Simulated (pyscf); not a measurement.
Optimised with ωB97X-D3(BJ)/def2-SVP in PySCF.

**Question.** Estimate by transition-state theory the rate constant of HO–AsH₂ + HO–SiH₃ → H₃Si–O–AsH₂ + H₂O (singlet surface; H–O, O–Si broken, O–Si, H–O formed) at 298 K, with ωB97M-D3(BJ)/def2-TZVP energies (ideal gas, 1 atm, RRHO with modes under 100 cm⁻¹ raised to 100, one conformer, R ln 2 for chiral ones without a mode under 150 cm⁻¹; no tunnelling).

**Answer.** The electronic barrier is 21.7 kcal/mol and the thermal terms add +10.7, so ΔG‡ = 32.4 kcal/mol. With k_BT/h = 6.21e+12 s⁻¹ and RT = 0.592 kcal/mol, and a volume of 4.06e-20 cm³ per molecule at 1 atm, k = 4.3e-31 cm³ molecule⁻¹ s⁻¹. Wigner's tunnelling factor for 882i cm⁻¹ would be 1.76, likely too low at so high a frequency. A shift of 1 kcal/mol in the barrier changes k by a factor 5.4. On the reactant side the descent ends in a complex (not fully relaxed), 5.5 kcal/mol under the separated species and 26.3 kcal/mol under the saddle at ωB97X-D3(BJ)/def2-TZVP. On the product side the descent ends in a complex, 4.4 kcal/mol under the separated species and 29.3 kcal/mol under the saddle at ωB97X-D3(BJ)/def2-TZVP. H₃Si–O–AsH₂ lies 10.7 kcal/mol over its isomer HO–SiH₂–AsH₂ (electronic energy, ωB97M-D3(BJ)/def2-TZVP). This is the saddle that the search found; another between the same sides may lie lower. Elements up to Kr have no core potential and no relativistic terms here.
